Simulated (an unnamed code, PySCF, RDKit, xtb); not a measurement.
# C3HF3: a search for the lowest isomer, part 2 of 2

Only the formula C3HF3 is given. Aim: find the structure of lowest free energy at 298.15 K, then its properties.

xtb, the unnamed code and PySCF; isolated molecules.

## Step 11: c679a at CCSD(T)/def2-SVP

input.yaml

```yaml
crystal:
  periodic: [false, false, false]
  atoms:
    - {symbol: C, position_ang: [-1.196541, 0.702930, -1.268767]}
    - {symbol: C, position_ang: [-0.820426, -0.367098, -0.626644]}
    - {symbol: C, position_ang: [-0.453603, -1.425045, 0.034816]}
    - {symbol: F, position_ang: [-1.014079, 0.872829, -2.592731]}
    - {symbol: F, position_ang: [0.726869, -1.590099, 0.618862]}
    - {symbol: F, position_ang: [-1.206066, -2.499890, 0.235752]}
    - {symbol: H, position_ang: [-1.689812, 1.563060, -0.822188]}
basis:
  gaussian:
    orbitals: def2-SVP
correlation:
  method: ccsd_t
  frozen_orbitals: {F: 1, H: 0, C: 1}
```

Run with:

```bash
$ dft run input.yaml --threads 1 --pin off --max-ram 2610MiB --events-out events.jsonl --progress --plain --runs-dir runs
```

The program printed, cut to the lines that bear on the results:

```text
Warning: RAYON_NUM_THREADS=1 ignored (pool sized by the plan → 1); use --threads N
Functional definition: HF
  name "HF"
[...]
876 factors; integrals over basis functions are off by at most 1.3e-3 eV
[...]
mean field -11212.94696405 eV, -412.0682005203 hartree, gradient 3.6e-6 eV, S^2 0.000000; 0 other end points of the search recorded, 0 dependent functions left out; unrestricted orbitals would lower it
6 core orbitals not correlated: weight in the atoms' cores, before any rotation towards them, 1.000 or more for the frozen orbitals, at most 0.000 for the correlated occupied ones
reference -11212.94696405 eV, -412.0682005203 hartree; 17, 17 occupied and 66, 66 virtual orbitals, 876 factors
second order -25.16640376 eV of doubles, -0.00000000 eV of singles
cycle   1  -25.05319190 eV  change    1.1e-1 eV  update   1.2e-1
[...]
cycle   9  -25.81668781 eV  change   -1.2e-5 eV  update   2.5e-5
perturbative correction -0.73665885 eV, -0.0270717135 hartree
Total energy: -11239.50031071 eV, -413.0440180116 hartree
```

Run time: 31 s. Hardware: 1 thread of AMD EPYC (Zen 3), shared host.

For c679a the log finds that unrestricted Hartree-Fock orbitals lie lower, a sign to watch the closed-shell reference there.

## Step 12: The ranking

Energies in kcal/mol from c500a; G adds the thermal terms to the CCSD(T)/def2-SVP + MP2/def2-TZVPP - MP2/def2-SVP energy. The columns left of the relaxed level are at the tight-binding geometries.

| label | SMILES | spin | GFN2-xTB | HF/STO-3G | r2SCAN-D4/def2-SVP | B3LYP/6-31G* | HF/def2-SVP | MP2/def2-SVP | CCSD(T)/def2-SVP + MP2/def2-TZVPP - MP2/def2-SVP | G | share at equilibrium | T1 |
| --- | --- | --- | --- | --- | --- | --- | --- | --- | --- | --- | --- | --- |
| c500a | C#CC(F)(F)F | singlet | 0.0 | 0.0 | 0.0 | 0.0 | 0.0 | 0.0 | 0.0 | 0.0 | 100.0 % | 0.013 |
| c679a | FC=C=C(F)F | singlet | 4.7 | 14.0 | 10.7 | 11.1 | 21.5 | 22.5 | 16.7 | 16.2 | < 0.1 % | 0.014 |
| c706a | FC1=CC1(F)F | singlet | 17.6 | 18.9 | 19.5 | 22.1 | 30.2 | 27.3 | 26.3 | 26.3 | < 0.1 % | 0.012 |

Lowest found: c500a, `C#CC(F)(F)F`, a singlet of point group C3v. Bond lengths: C1–C2 1.204 Å, C2–C3 1.463 Å, C3–F4 1.347 Å, C3–F5 1.347 Å, C3–F6 1.347 Å, C1–H7 1.067 Å. Angles: C1–C2–C3 180.0°, C2–C3–F4 111.1°, C2–C3–F5 111.1°, C2–C3–F6 111.1°, F4–C3–F5 107.8°, F4–C3–F6 107.8°, F5–C3–F6 107.8°, C2–C1–H7 180.0°.

```xyz
7

C    -1.1607    0.9786   -1.6764
C    -0.9167    0.0386   -0.9652
C    -0.6202   -1.1041   -0.1010
F     0.7074   -1.3143   -0.0124
F    -1.0887   -0.9044    1.1461
F    -1.1839   -2.2315   -0.5761
H    -1.3770    1.8121   -2.3070
```

## Step 13: Density, orbitals and dipole (PBE0/def2-TZVPD)

input.yaml

```yaml
crystal:
  periodic: [false, false, false]
  atoms:
    - {symbol: C, position_ang: [-1.160700, 0.978574, -1.676393]}
    - {symbol: C, position_ang: [-0.916738, 0.038574, -0.965179]}
    - {symbol: C, position_ang: [-0.620157, -1.104125, -0.100973]}
    - {symbol: F, position_ang: [0.707441, -1.314330, -0.012400]}
    - {symbol: F, position_ang: [-1.088675, -0.904438, 1.146087]}
    - {symbol: F, position_ang: [-1.183900, -2.231507, -0.576108]}
    - {symbol: H, position_ang: [-1.377017, 1.812064, -2.307011]}
basis:
  gaussian:
    orbitals: def2-TZVPD
hamiltonian:
  xc: {name: PBE0}
output: {forces: true, orbitals: {seedname: orbitals}}
```

Run with:

```bash
$ dft run input.yaml --threads 1 --pin off --max-ram 2610MiB --events-out events.jsonl --progress --plain --runs-dir runs
```

The program printed, cut to the lines that bear on the results:

```text
Warning: RAYON_NUM_THREADS=1 ignored (pool sized by the plan → 1); use --threads N
Functional definition: PBE0
  name "PBE0"
[...]
1164 factors; their error is unknown
[...]
mean field -11269.06710501 eV, -414.1305776612 hartree, gradient 3.9e-5 eV, S^2 0.000000; 0 other end points of the search recorded, 0 dependent functions left out
[...]
reference -11269.06714356 eV, -414.1305790777 hartree; 23, 23 occupied and 217, 217 virtual orbitals, 1164 factors
Total energy: -11269.06714356 eV, -414.1305790777 hartree
Atom 0 at    -1.160700     0.978574    -1.676393 Å, force     0.166218    -0.640422     0.484675 eV/Å
Atom 1 at    -0.916738     0.038574    -0.965179 Å, force    -0.142000     0.547113    -0.414219 eV/Å
Atom 2 at    -0.620157    -1.104125    -0.100973 Å, force     0.051998    -0.200283     0.151404 eV/Å
Atom 3 at     0.707441    -1.314330    -0.012400 Å, force    -0.568946     0.039134     0.001345 eV/Å
Atom 4 at    -1.088675    -0.904438     1.146087 Å, force     0.219425    -0.140652    -0.507303 eV/Å
Atom 5 at    -1.183900    -2.231507    -0.576108 Å, force     0.261238     0.441629     0.248799 eV/Å
Atom 6 at    -1.377017     1.812064    -2.307011 Å, force     0.012068    -0.046518     0.035299 eV/Å
Dipole moment:    -0.100780     0.388306    -0.293737 e Å
```

Wall time 33 s (1 thread of AMD EPYC (Zen 3), shared host); peak memory 0.59 GiB.

## Step 14: Frequencies after a tight-binding relaxation (GFN2-xTB)

start.xyz

```xyz
7
c500a
C     -1.160700     0.978574    -1.676393
C     -0.916738     0.038574    -0.965179
C     -0.620157    -1.104125    -0.100973
F      0.707441    -1.314330    -0.012400
F     -1.088675    -0.904438     1.146087
F     -1.183900    -2.231507    -0.576108
H     -1.377017     1.812064    -2.307011
```

Run with:

```bash
$ xtb start.xyz --gfn 2 --ohess tight
```

The program printed, cut to the lines that bear on the results:

```text
* xtb version 6.7.1
[...]
          :  # basis functions                  25          :
[...]
          :  # electrons                        34          :
[...]
          :  Hamiltonian                  GFN2-xTB          :
[...]
          :  net charge                          0          :
          :  unpaired electrons                  0          :
[...]
   *** convergence criteria satisfied after 10 iterations ***
[...]
   *** GEOMETRY OPTIMIZATION CONVERGED AFTER 5 ITERATIONS ***
[...]
   *** convergence criteria satisfied after 3 iterations ***
[...]
         ::                     SUMMARY                     ::
         :::::::::::::::::::::::::::::::::::::::::::::::::::::
         :: total energy             -21.051142391389 Eh    ::
         :: gradient norm              0.000068585492 Eh/a0 ::
         :: HOMO-LUMO gap              6.951012640504 eV    ::
         ::.................................................::
         :: SCC energy               -21.241163978209 Eh    ::
         :: -> isotropic ES            0.044585067673 Eh    ::
         :: -> anisotropic ES          0.000979835332 Eh    ::
         :: -> anisotropic XC         -0.010867590174 Eh    ::
         :: -> dispersion             -0.003139013633 Eh    ::
         :: repulsion energy           0.190021586820 Eh    ::
         :: add. restraining           0.000000000000 Eh    ::
         :: total charge               0.000000000000 e     ::
         :::::::::::::::::::::::::::::::::::::::::::::::::::::
[...]
        17        2.0000           -0.4925908             -13.4041 (HOMO)
        18                         -0.2371458              -6.4531 (LUMO)
[...]
     #   Z          covCN         q      C6AA      α(0)
     1   6 C        1.909    -0.035    32.045     9.142
     2   6 C        1.969    -0.027    31.787     9.105
     3   6 C        3.331     0.514    16.989     6.539
     4   9 F        0.792    -0.195    11.188     3.951
     5   9 F        0.792    -0.195    11.187     3.951
     6   9 F        0.792    -0.195    11.188     3.951
     7   1 H        0.928     0.134     1.502     1.917
[...]
          | TOTAL ENERGY              -21.051142391388 Eh   |
          | TOTAL ENTHALPY            -21.013120749829 Eh   |
          | TOTAL FREE ENERGY         -21.048138444685 Eh   |
          | GRADIENT NORM               0.000068318906 Eh/α |
[...]
```

## Step 15: Electronic excitations (TD-B3LYP/def2-SVPD)

An in-house driver calls PySCF's response routines at TD-B3LYP/def2-SVPD; it has no typed input.

The program printed:

```text
coarse grid: 7136 points
cycle   1  E = -413.8770504288  dE =  9.395e-01  |g| = 8.947e-01  |ddm| = 8.685e+00
cycle   2  E = -413.6773808357  dE =  1.997e-01  |g| = 1.438e+00  |ddm| = 2.768e+00
cycle   3  E = -414.0135354334  dE = -3.362e-01  |g| = 1.904e-01  |ddm| = 1.492e+00
cycle   4  E = -414.0207962914  dE = -7.261e-03  |g| = 9.037e-02  |ddm| = 2.790e-01
cycle   5  E = -414.0227346433  dE = -1.938e-03  |g| = 2.249e-02  |ddm| = 1.221e-01
cycle   6  E = -414.0228489804  dE = -1.143e-04  |g| = 2.276e-03  |ddm| = 3.791e-02
cycle   7  E = -414.0228502600  dE = -1.280e-06  |g| = 3.357e-04  |ddm| = 6.423e-03
final grid: 73808 points
cycle   8  E = -414.0817208382  dE = -2.299e-05  |g| = 4.901e-03  |ddm| = 6.860e-02
cycle   9  E = -414.0817163418  dE =  4.496e-06  |g| = 7.291e-03  |ddm| = 9.486e-03
cycle  10  E = -414.0817247542  dE = -8.412e-06  |g| = 2.645e-04  |ddm| = 5.441e-03
cycle  11  E = -414.0817247548  dE = -6.265e-10  |g| = 2.402e-04  |ddm| = 6.425e-04
cycle  12  E = -414.0817247678  dE = -1.300e-08  |g| = 8.458e-05  |ddm| = 3.122e-04
cycle  13  E = -414.0817247696  dE = -1.783e-09  |g| = 1.358e-05  |ddm| = 1.192e-04
cycle  14  E = -414.0817247697  dE = -3.536e-11  |g| = 5.697e-06  |ddm| = 1.907e-05
converged SCF energy = -414.0817247697

Static polarisability (au): isotropic 37.546, principal 30.925 30.926 50.787

Singlet excitations
state   eV       nm        f      main configurations
  1   6.4819    191.3   0.00000   H->L 0.48, H-1->L+1 0.47
  2   6.6739    185.8   0.00008   H-1->L+1 0.34, H->L 0.34, H-1->L 0.16
  3   6.6739    185.8   0.00008   H->L+1 0.34, H-1->L 0.34, H-1->L+1 0.16
  4   8.5700    144.7   0.06505   H->L+2 0.79, H-1->L+2 0.20
  5   8.5700    144.7   0.06503   H-1->L+2 0.79, H->L+2 0.20
  6   9.2204    134.5   0.00788   H->L+3 0.52, H-1->L+3 0.44
  7   9.2205    134.5   0.00787   H-1->L+3 0.52, H->L+3 0.44
  8   9.8126    126.4   1.02483   H->L+1 0.39, H-1->L 0.39

Triplet excitations (Tamm-Dancoff, eV): 5.2323 5.7345 5.7345
```

The roots found:

| excited state | energy (eV) | strength |
| --- | --- | --- |
| 1 | 6.482 | 0.0000 |
| 2 | 6.674 | 0.0001 |
| 3 | 6.674 | 0.0001 |
| 4 | 8.570 | 0.0650 |
| 5 | 8.570 | 0.0650 |
| 6 | 9.220 | 0.0079 |
| 7 | 9.220 | 0.0079 |
| 8 | 9.813 | 1.0248 |

## Step 16: NMR shieldings (GIAO PBE0/pcSseg-1)

An in-house driver calls PySCF's response routines at GIAO PBE0/pcSseg-1; it has no typed input.

The program printed:

```text
coarse grid: 7136 points
cycle   1  E = -413.7171256199  dE =  9.880e-01  |g| = 9.155e-01  |ddm| = 2.744e+00
cycle   2  E = -413.5578861127  dE =  1.592e-01  |g| = 1.391e+00  |ddm| = 1.220e+00
cycle   3  E = -413.8558535783  dE = -2.980e-01  |g| = 1.715e-01  |ddm| = 7.343e-01
cycle   4  E = -413.8612622799  dE = -5.409e-03  |g| = 8.926e-02  |ddm| = 1.580e-01
cycle   5  E = -413.8631382374  dE = -1.876e-03  |g| = 1.847e-02  |ddm| = 5.616e-02
cycle   6  E = -413.8632093854  dE = -7.115e-05  |g| = 2.133e-03  |ddm| = 1.605e-02
cycle   7  E = -413.8632104430  dE = -1.058e-06  |g| = 2.872e-04  |ddm| = 1.798e-03
final grid: 73808 points
cycle   8  E = -413.9190758575  dE = -3.202e-05  |g| = 5.116e-03  |ddm| = 3.390e-02
cycle   9  E = -413.9190729726  dE =  2.885e-06  |g| = 7.070e-03  |ddm| = 8.401e-03
cycle  10  E = -413.9190808153  dE = -7.843e-06  |g| = 4.900e-04  |ddm| = 4.003e-03
cycle  11  E = -413.9190808451  dE = -2.983e-08  |g| = 3.108e-04  |ddm| = 5.320e-04
cycle  12  E = -413.9190808619  dE = -1.679e-08  |g| = 1.669e-04  |ddm| = 2.643e-04
cycle  13  E = -413.9190808687  dE = -6.800e-09  |g| = 1.306e-05  |ddm| = 1.145e-04
cycle  14  E = -413.9190808688  dE = -3.217e-11  |g| = 5.615e-06  |ddm| = 1.247e-05
converged SCF energy = -413.9190808688

GIAO shielding tensors (ppm)
atom      isotropic    diamagn.    paramagn.     s11        s22        s33       span
  0 C      102.295     255.107    -152.812     33.200     33.201    240.484    207.284
  1 C      110.652     260.858    -150.205     16.067     16.070    299.820    283.753
  2 C       62.491     237.430    -174.939     53.031     67.220     67.222     14.191
  3 F      231.748     475.175    -243.426    139.677    214.670    340.899    201.221
  4 F      231.763     473.744    -241.981    139.691    214.692    340.905    201.214
  5 F      231.742     469.285    -237.544    139.671    214.659    340.895    201.224
  6 H       28.859      31.360      -2.500     24.285     24.285     38.008     13.724
```

Isotropic shieldings, averaged over atoms that the bond graph makes equivalent (absolute, not shifts):

| atoms | shielding (ppm) |
| --- | --- |
| C1 | 102.3 |
| C2 | 110.7 |
| C3 | 62.5 |
| F4, F5, F6 | 231.8 |
| H7 | 28.86 |

## Step 17: The cation at the same geometry (PBE0/def2-TZVPD)

Edit input.yaml of step 13 so:

```diff
@@ -13,4 +13,7 @@
     orbitals: def2-TZVPD
+total_charge: 1
+magnetization:
+  spin_polarized: true
+  initial_magnetization: 1
 hamiltonian:
-  xc: {name: PBE0}
-output: {forces: true, orbitals: {seedname: orbitals}}
+  xc: pbe0
```

Run with:

```bash
$ dft run input.yaml --threads 1 --pin off --max-ram 2610MiB --events-out events.jsonl --progress --plain --runs-dir runs
```

The program printed:

```text
Warning: RAYON_NUM_THREADS=1 ignored (pool sized by the plan → 1); use --threads N
[... 2 set-up lines as earlier in the session ...]
  parameter a = 0.25
  parameter kappa = 0.804
  parameter beta = 0.06672455060314922
  exchange = (1 - a)*pbe_x(kappa = kappa, mu = beta*pi^2/3) + a*exact_x
  correlation = pbe_c(beta = beta)
1164 factors; their error is unknown
mean field evaluation 1: about -11250.5322 eV, gradient 4.9e1 eV
mean field evaluation 2: about -11230.8909 eV, gradient 8.5e1 eV
mean field evaluation 4: about -11257.0112 eV, gradient 5.7e0 eV
mean field evaluation 8: about -11257.1470 eV, gradient 1.1e-1 eV
mean field evaluation 16: about -11257.1634 eV, gradient 3.0e-3 eV
mean field evaluation 32: about -11257.1569 eV, gradient 1.4e0 eV
```

It took 5 min on 1 thread of AMD EPYC (Zen 3), shared host.

Time ran out before the run finished.

## Step 18: The anion at the same geometry (PBE0/def2-TZVPD)

input.yaml

```yaml
crystal:
  periodic: [false, false, false]
  atoms:
    - symbol: C
      position_ang: [-1.160700, 0.978574, -1.676393]
    - symbol: C
      position_ang: [-0.916738, 0.038574, -0.965179]
    - symbol: C
      position_ang: [-0.620157, -1.104125, -0.100973]
    - symbol: F
      position_ang: [0.707441, -1.314330, -0.012400]
    - symbol: F
      position_ang: [-1.088675, -0.904438, 1.146087]
    - symbol: F
      position_ang: [-1.183900, -2.231507, -0.576108]
    - symbol: H
      position_ang: [-1.377017, 1.812064, -2.307011]
basis:
  gaussian: {orbitals: def2-TZVPD}
total_charge: -1
magnetization: {spin_polarized: true, initial_magnetization: 1}
hamiltonian: {xc: pbe0}
scf: {lower_state_search: off}
```

Run with:

```bash
$ dft run input.yaml --threads 1 --pin off --max-ram 2610MiB --events-out events.jsonl --progress --plain --runs-dir runs
```

The program printed, cut to the lines that bear on the results:

```text
Warning: RAYON_NUM_THREADS=1 ignored (pool sized by the plan → 1); use --threads N
[... 2 set-up lines as earlier in the session ...]
[...]
1164 factors; their error is unknown
[...]
a density is far from that of the atoms, so the factors are made again for it
1636 factors; integrals over basis functions are off by at most 7.3e-4 eV
[...]
mean field -11267.90044070 eV, -414.0877035387 hartree, gradient 1.9e-6 eV, S^2 0.750112; 0 other end points of the search recorded, 0 dependent functions left out
reference -11267.90047036 eV, -414.0877046283 hartree; 24, 23 occupied and 216, 217 virtual orbitals, 1636 factors
Total energy: -11267.90047036 eV, -414.0877046283 hartree
Checks for a lower state left out: stability, starts, cluster_reference, orbital_swaps, neighbouring_geometries, increment
```

Run time: 1.7 min. Hardware: 1 thread of AMD EPYC (Zen 3), shared host; peak memory 0.69 GiB.

Parent less the species with the added electron: -1.17 eV. The extra electron isn't bound at this geometry, so the number measures the basis, not the molecule.

## Step 19: The triplet at the same geometry (PBE0/def2-TZVPD)

input.yaml

```yaml
basis:
  gaussian:
    orbitals: def2-TZVPD
crystal:
  periodic: [false, false, false]
  atoms:
    - {symbol: C, position_ang: [-1.160700, 0.978574, -1.676393]}
    - {symbol: C, position_ang: [-0.916738, 0.038574, -0.965179]}
    - {symbol: C, position_ang: [-0.620157, -1.104125, -0.100973]}
    - {symbol: F, position_ang: [0.707441, -1.314330, -0.012400]}
    - {symbol: F, position_ang: [-1.088675, -0.904438, 1.146087]}
    - {symbol: F, position_ang: [-1.183900, -2.231507, -0.576108]}
    - {symbol: H, position_ang: [-1.377017, 1.812064, -2.307011]}
magnetization:
  spin_polarized: true
  initial_magnetization: 2
hamiltonian:
  xc: pbe0
```

Run with:

```bash
$ dft run input.yaml --threads 1 --pin off --max-ram 2610MiB --events-out events.jsonl --progress --plain --runs-dir runs
```

The program printed:

```text
Warning: RAYON_NUM_THREADS=1 ignored (pool sized by the plan → 1); use --threads N
[... 7 set-up lines as earlier in the session ...]
1164 factors; their error is unknown
mean field evaluation 1: about -11257.3732 eV, gradient 3.6e1 eV
mean field evaluation 2: about -11255.0902 eV, gradient 4.2e1 eV
mean field evaluation 4: about -11263.1849 eV, gradient 3.1e0 eV
mean field evaluation 8: about -11263.6823 eV, gradient 6.2e-1 eV
mean field evaluation 16: about -11263.7100 eV, gradient 4.2e-3 eV
mean field evaluation 32: about -11263.7101 eV, gradient 4.1e-3 eV
```

Wall time 5 min (1 thread of AMD EPYC (Zen 3), shared host).

The run was cut off at its time limit.

## Step 20: Stability of the closed-shell solution (PBE0/def2-SVP)

calc.py

```python
from pyscf import gto, dft

molecule = gto.Mole()
molecule.atom = '''
C       -1.160700       0.978574      -1.676393
C       -0.916738       0.038574      -0.965179
C       -0.620157      -1.104125      -0.100973
F        0.707441      -1.314330      -0.012400
F       -1.088675      -0.904438       1.146087
F       -1.183900      -2.231507      -0.576108
H       -1.377017       1.812064      -2.307011
'''
molecule.basis = 'def2-svp'
molecule.max_memory = 1860
molecule.verbose = 3
molecule.spin = 0
molecule.build()

calc0 = dft.RKS(molecule, xc='pbe0')
calc0 = calc0.density_fit(auxbasis='def2-universal-jkfit')
calc0.grids.level = 3
calc0.max_cycle = 100
calc0.kernel()
if not calc0.converged:
    calc0 = calc0.newton().run(calc0.mo_coeff, calc0.mo_occ)

e_tot = calc0.e_tot
print('E(%s) = %.9f' % ('PBE0', e_tot))
mo_i, mo_e, stable_i, stable_e = calc0.stability(internal=True, external=True, return_status=True)
print('stable: internal', stable_i, 'external', stable_e)
```

Run with:

```bash
$ OMP_NUM_THREADS=1 python calc.py
```

The program printed:

```text
converged SCF energy = -413.637263538506
E(PBE0) = -413.637263539
<class 'pyscf.df.df_jk.DFRKS'> wavefunction is stable in the internal stability analysis
<class 'pyscf.df.df_jk.DFRKS'> wavefunction is stable in the real -> complex stability analysis
<class 'pyscf.df.df_jk.DFRKS'> wavefunction is stable in the RHF/RKS -> UHF/UKS stability analysis
stable: internal True external True
```

## Step 21: What came out

What follows sums up all 2 parts.

```
                                               quantity                                                                    value
                                 lowest structure found                                                C#CC(F)(F)F, singlet, C3v
                                          next finalist                           FC=C=C(F)F, singlet, 16.2 kcal/mol higher in G
              share at equilibrium, among the finalists                                                                  100.0 %
                                                 funnel  29 starts, 23 minima at GFN2-xTB, 8 screening runs, 3 relaxed, 3 ranked
harmonic wavenumbers, lowest and highest (B3LYP/6-31G*)                                                        181 and 3493 cm⁻¹
                    rotational constants, same geometry                                                     0.1873, 0.09546 cm⁻¹
                        dipole moment (PBE0/def2-TZVPD)                                                                   2.39 D
                          HOMO energy (PBE0/def2-TZVPD)                                                                 -9.32 eV
                          LUMO energy (PBE0/def2-TZVPD)                                                                 -0.46 eV
                        HOMO–LUMO gap (PBE0/def2-TZVPD)                                                                  8.86 eV
                 lowest excitation (TD-B3LYP/def2-SVPD)                                                      6.48 eV (f = 0.000)
    lowest triplet excitation, same level, Tamm-Dancoff                                                                  5.23 eV
                             vertical electron affinity                       -1.17 eV (unbound: the value depends on the basis)
```

In words: `C#CC(F)(F)F` comes out lowest. The margin of 16.2 kcal/mol over the next finalist is beyond the usual error of the last level; it says nothing of structures that weren't ranked. GFN2-xTB, HF/STO-3G, r2SCAN-D4/def2-SVP, B3LYP/6-31G*, HF/def2-SVP and MP2/def2-SVP already put its bonding pattern lowest among the structures in one piece. Lowest found is not proven lowest: the search is finite, and each finalist counts with one conformer. Patterns outside the rules of the enumeration were met only by chance.
